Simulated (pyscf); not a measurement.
# Four-centre exchange: HO–PH₂ + gallane (GaH₃) -> HO–PH–GaH₂ + hydrogen (H₂)

Gas phase, singlet surface, charge 0. Bonds broken: P1–H3, Ga6–H7. Bonds formed: P1–Ga6, H3–H7. PySCF, gas phase, ωB97X-D3(BJ)/def2-SVP geometries.

Transition state (Å):

```xyz
9

P     -1.3363    -1.5695     0.3638
O     -1.0940     0.2447     0.8187
H      0.2988    -0.8568    -1.2088
H     -2.6646    -1.3119    -0.0884
H     -0.7516     0.3577     1.7139
Ga    -0.3286     1.0617    -0.7127
H      0.8734    -0.3763    -1.5215
H     -1.3647     1.1857    -1.8509
H      0.9061     1.9079    -0.2714
```

One imaginary mode, 384i cm⁻¹; descent along it reached the two sides named, in the forms told below.

```json
[
 {"bond": "P1–H3", "change": "breaks", "reactant side (Å)": "1.424", "saddle": "2.378", "product side": "4.0"},
 {"bond": "Ga6–H7", "change": "breaks", "reactant side (Å)": "1.581", "saddle": "2.041", "product side": "2.8"},
 {"bond": "P1–Ga6", "change": "forms", "reactant side (Å)": "3.4", "saddle": "3.0", "product side": "2.313"},
 {"bond": "H3–H7", "change": "forms", "reactant side (Å)": "2.8", "saddle": "0.812", "product side": "0.761"}
]
```

Electronic energies relative to the separated reactants (kJ/mol):

```csv
level,barrier,reaction energy,reverse barrier
ωB97X-D3(BJ)/def2-TZVP,121.1,-24.5,145.6
PBE/def2-TZVP,118.9,-23.3,142.2
r²SCAN/def2-TZVP,118.9,-22.2,141.1
B3LYP-D3(BJ)/def2-TZVP,124.3,-14.9,139.2
PBE0-D3(BJ)/def2-TZVP,121.2,-18.3,139.5
M06-2X/def2-TZVP,103.3,-17.6,120.9
ωB97M-D3(BJ)/def2-TZVP,131.1,-5.5,136.6
HF/def2-TZVP,178.6,+20.8,157.8
```

With ωB97M-D3(BJ)/def2-TZVP energies and thermal terms (ideal gas, 1 atm, RRHO with modes under 100 cm⁻¹ raised to 100, one conformer, R ln 2 for chiral ones without a mode under 150 cm⁻¹), in kJ/mol:

| T (K) | ΔH‡ | ΔG‡ | ΔH | ΔG |
|---|---|---|---|---|
| 298 | 131.4 | 173.6 | -9.9 | -6.7 |
| 600 | 135.5 | 214.7 | -3.4 | -6.2 |
| 900 | 139.1 | 253.5 | +0.6 | -8.6 |
| 1200 | 142.1 | 291.2 | +2.9 | -12.0 |

On the reactant side the descent ends in an adduct with a Ga–O contact (not fully relaxed), 65.0 kJ/mol under the separated species and 186.0 kJ/mol under the saddle at ωB97X-D3(BJ)/def2-TZVP. On the product side the descent ends in an adduct with a Ga–O contact, 7.1 kJ/mol over the separated species and 138.5 kJ/mol under the saddle at ωB97X-D3(BJ)/def2-TZVP. At the saddle there is also a short Ga–H contact that neither side keeps. The same reactants have a lower exit, to H₂P–O–GaH₂ + H₂ (barrier +39.3 kJ/mol at ωB97M-D3(BJ)/def2-TZVP, against +131.1 kJ/mol here). HO–PH–GaH₂ lies 100.0 kJ/mol over its isomer HO–GaH–PH₂ (electronic energy, ωB97M-D3(BJ)/def2-TZVP). This is the saddle that the search found; another between the same sides may lie lower. Elements up to Kr have no core potential and no relativistic terms here.
